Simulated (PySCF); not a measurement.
The first ionisation energy along group 16

All values are computed (PySCF 2.14, energy differences of UHF-based or UKS calculations, no spin-orbit coupling). Values in eV. The last column holds reference values (NIST; (s) semi-empirical, (t) theoretical, else measured). Unmarked ones compare directly (S terms, centres of terms, or small fine structure); those marked * lie between the lowest fine-structure levels and include a spin-orbit shift.

| element | configurations | UHF | PBE | PBE0 | r2SCAN | CCSD (valence) | CCSD(T) (valence) | reference |
| --- | --- | --- | --- | --- | --- | --- | --- | --- |
| O (aug-cc-pVTZ, non-relativistic) | [He] 2s2 2p4 → [He] 2s2 2p3 | 12.034 | 14.065 | 13.853 | 13.719 | 13.371 | 13.419 | 13.608 |
| Se (aug-cc-pVTZ-PP with ECP10MDF, ECP) | [Ar] 3d10 4s2 4p4 → [Ar] 3d10 4s2 4p3 | 8.544 | 9.603 | 9.598 | 9.649 | 9.361 | 9.397 | 9.635 |
| Te (aug-cc-pVTZ-PP with ECP28MDF, ECP) | [Kr] 4d10 5s2 5p4 → [Kr] 4d10 5s2 5p3 | 7.734 | 8.721 | 8.722 | 8.735 | 8.483 | 8.515 | 8.749 |
| Po (aug-cc-pVTZ-PP with ECP60MDF, ECP) | [Xe] 4f14 5d10 6s2 6p4 → [Xe] 4f14 5d10 6s2 6p3 | 7.266 | 8.303 | 8.284 | 8.249 | 8.018 | 8.049 | 8.418 * |

Fill in the row of S (aug-cc-pV(T+d)Z, non-relativistic) ([Ne] 3s2 3p4 → [Ne] 3s2 3p3).

UHF 9.243; PBE 10.434; PBE0 10.409; r2SCAN 10.381; CCSD (valence) 10.112; CCSD(T) (valence) 10.153; reference 10.336 (eV).

For Po a determinant mixes LS terms or the coupling is close to jj, so these rows are model values.

"Valence" correlates the outer s and p shells and, in groups 3 to 12 and the f block, the outer d or f shell, open or full, or the next shell where the ion has no valence electron left; the wider scheme adds the next inner shell.
